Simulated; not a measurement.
Input (B3LYP-D3(BJ)/def2-TZVP):

Input:
```yaml
crystal:
  periodic: [false, false, false]
  atoms:
    - {symbol: O, position_ang: [-0.11713498, -0.25168046, 0.82138185]}
    - {symbol: C, position_ang: [0.08779973, -0.07604520, -0.37037105]}
    - {symbol: H, position_ang: [0.08322682, 0.90028158, -0.87383543]}
    - {symbol: H, position_ang: [0.29305508, -0.96729700, -0.98156672]}
    - {symbol: H, position_ang: [-0.30940567, 0.50757236, 1.43217470]}
basis:
  gaussian:
    orbitals: def2-TZVP
hamiltonian:
  xc: b3lyp
  dispersion: d3bj
total_charge: 1
relax: {f_tol: 0.002, max_steps: 150}
```

Output:

```
Functional definition: B3LYP
integrals: 0.01 GiB planned
463 factors; their error is unknown
mean field: 0.16 GiB planned
mean field evaluation 1: about -3114.1401 eV, gradient 8.2e1 eV
mean field evaluation 2: about -3094.1763 eV, gradient 1.3e2 eV
mean field evaluation 4: about -3124.7178 eV, gradient 6.6e0 eV
mean field evaluation 8: about -3124.7990 eV, gradient 4.5e-2 eV
mean field -3124.79904164 eV, -114.8342467154 hartree, gradient 5.8e-5 eV, S^2 0.000000; 0 other end points of the search recorded, 0 dependent functions left out
the calculation of the forces begins
reference -3124.79920632 eV, -114.8342527672 hartree; 8, 8 occupied and 72, 72 virtual orbitals, 463 factors
relax step   1: F+E_penalty+E_count = -3124.86591839 eV  Δ(F+E_penalty+E_count) = +0.000e0 eV  max|allowed force component| = 1.918e0 eV/Å  Δτ_max = 0.0000 Å  (24 SCF iters, accepted)
these checks for a lower state are left out or cut short: starts, cluster_reference, orbital_swaps, neighbouring_geometries, increment
integrals: 0.01 GiB planned
463 factors; their error is unknown
mean field: 0.15 GiB planned
mean field evaluation 16: about -3124.8394 eV, gradient 5.5e-3 eV
mean field -3124.82994847 eV, -114.8353825206 hartree, gradient 7.9e-6 eV, S^2 0.000000; 0 other end points of the search recorded, 0 dependent functions left out
the calculation of the forces begins
reference -3124.83011216 eV, -114.8353885361 hartree; 8, 8 occupied and 72, 72 virtual orbitals, 463 factors
relax step   2: F+E_penalty+E_count = -3124.89689913 eV  Δ(F+E_penalty+E_count) = -3.098e-2 eV  max|allowed force component| = 7.887e-1 eV/Å  Δτ_max = 0.0192 Å  (31 SCF iters, accepted)
these checks for a lower state are left out or cut short: starts, cluster_reference, orbital_swaps, neighbouring_geometries, increment
integrals: 0.01 GiB planned
463 factors; their error is unknown
mean field: 0.15 GiB planned
mean field -3124.83883574 eV, -114.8357091215 hartree, gradient 8.6e-6 eV, S^2 0.000000; 0 other end points of the search recorded, 0 dependent functions left out
the calculation of the forces begins
reference -3124.83899761 eV, -114.8357150704 hartree; 8, 8 occupied and 72, 72 virtual orbitals, 463 factors
relax step   3: F+E_penalty+E_count = -3124.90595241 eV  Δ(F+E_penalty+E_count) = -9.053e-3 eV  max|allowed force component| = 4.332e-1 eV/Å  Δτ_max = 0.0418 Å  (31 SCF iters, accepted)
these checks for a lower state are left out or cut short: starts, cluster_reference, orbital_swaps, neighbouring_geometries, increment
integrals: 0.01 GiB planned
463 factors; their error is unknown
mean field: 0.15 GiB planned
mean field evaluation 32: about -3124.8445 eV, gradient 1.6e-4 eV
mean field -3124.84453518 eV, -114.8359185722 hartree, gradient 8.7e-6 eV, S^2 0.000000; 0 other end points of the search recorded, 0 dependent functions left out
the calculation of the forces begins
reference -3124.84469674 eV, -114.8359245095 hartree; 8, 8 occupied and 72, 72 virtual orbitals, 463 factors
relax step   4: F+E_penalty+E_count = -3124.91164579 eV  Δ(F+E_penalty+E_count) = -5.693e-3 eV  max|allowed force component| = 1.414e-1 eV/Å  Δτ_max = 0.0224 Å  (32 SCF iters, accepted)
these checks for a lower state are left out or cut short: starts, cluster_reference, orbital_swaps, neighbouring_geometries, increment
integrals: 0.01 GiB planned
463 factors; their error is unknown
mean field: 0.15 GiB planned
mean field -3124.84542327 eV, -114.8359512088 hartree, gradient 8.7e-6 eV, S^2 0.000000; 0 other end points of the search recorded, 0 dependent functions left out
the calculation of the forces begins
reference -3124.84558504 eV, -114.8359571540 hartree; 8, 8 occupied and 72, 72 virtual orbitals, 463 factors
relax step   5: F+E_penalty+E_count = -3124.91253638 eV  Δ(F+E_penalty+E_count) = -8.906e-4 eV  max|allowed force component| = 3.390e-2 eV/Å  Δτ_max = 0.0088 Å  (31 SCF iters, accepted)
these checks for a lower state are left out or cut short: starts, cluster_reference, orbital_swaps, neighbouring_geometries, increment
integrals: 0.01 GiB planned
463 factors; their error is unknown
mean field: 0.16 GiB planned
mean field -3124.84545877 eV, -114.8359525133 hartree, gradient 8.6e-6 eV, S^2 0.000000; 0 other end points of the search recorded, 0 dependent functions left out
the calculation of the forces begins
reference -3124.84562055 eV, -114.8359584587 hartree; 8, 8 occupied and 72, 72 virtual orbitals, 463 factors
relax step   6: F+E_penalty+E_count = -3124.91256986 eV  Δ(F+E_penalty+E_count) = -3.348e-5 eV  max|allowed force component| = 3.756e-3 eV/Å  Δτ_max = 0.0011 Å  (32 SCF iters, accepted)
these checks for a lower state are left out or cut short: starts, cluster_reference, orbital_swaps, neighbouring_geometries, increment
integrals: 0.01 GiB planned
463 factors; their error is unknown
mean field: 0.16 GiB planned
mean field -3124.84545869 eV, -114.8359525105 hartree, gradient 8.6e-6 eV, S^2 0.000000; 0 other end points of the search recorded, 0 dependent functions left out
the calculation of the forces begins
reference -3124.84562047 eV, -114.8359584557 hartree; 8, 8 occupied and 72, 72 virtual orbitals, 463 factors
relax step   7: F+E_penalty+E_count = -3124.91257017 eV  Δ(F+E_penalty+E_count) = -3.119e-7 eV  max|allowed force component| = 3.004e-4 eV/Å  Δτ_max = 0.0001 Å  (32 SCF iters, accepted)
integrals: 0.01 GiB planned
463 factors; their error is unknown
mean field: 0.16 GiB planned
mean field evaluation 64: about -3114.2963 eV, gradient 8.2e1 eV
mean field -3124.84545869 eV, -114.8359525105 hartree, gradient 8.6e-6 eV, S^2 0.000000; 1 other end points of the search recorded, 0 dependent functions left out
the calculation of the forces begins
reference -3124.84562047 eV, -114.8359584557 hartree; 8, 8 occupied and 72, 72 virtual orbitals, 463 factors
Total energy: -3124.91273195 eV, -114.8384247571 hartree
Atom 0 at    -0.117216    -0.272247     0.830497 Å, force     0.000039    -0.000271    -0.000199 eV/Å
Atom 1 at     0.090878    -0.083477    -0.381799 Å, force     0.000048    -0.000081    -0.000191 eV/Å
Atom 2 at     0.071739     0.915988    -0.820634 Å, force     0.000003    -0.000229     0.000067 eV/Å
Atom 3 at     0.292406    -0.975587    -0.974066 Å, force    -0.000048     0.000300     0.000144 eV/Å
Atom 4 at    -0.300267     0.528154     1.373786 Å, force    -0.000043     0.000281     0.000180 eV/Å
Dipole moment:     0.004439     0.370580    -0.224260 e Å
```
